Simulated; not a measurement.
System: CaH₂ (Pnma, No. 62). Method: G0W0@PBEsol (unnamed code hard PAW, contour deformation).

The same calculation (at the measured cell, 12.246 Å³/atom) with different numerical settings; throughout: response cutoff 70 eV, empty bands 359:

| run | k mesh | quasiparticle gap on the mesh (eV) | quasiparticle gap at Γ (eV) |
|---|---|---|---|
| 1 | 4×2×2 | 5.122 | 5.989 |
| 2 | 6×4×2 | 4.802 | 5.998 |
| 3 | 6×4×4 | 4.802 | 5.997 |

In the column quasiparticle gap on the mesh (eV) the first row differs from the last by +0.320 and the next to last by 0.000.

The drop after the first row comes mostly from which k-points are sampled: PBEsol's own gap on the mesh falls from 3.27 to 2.98 eV, while the quasiparticle gap at Γ hardly moves. The last row is no converged limit: other settings stay fixed, and the band edges lie between the points of all three meshes (PBEsol's gap there is 2.86 eV).
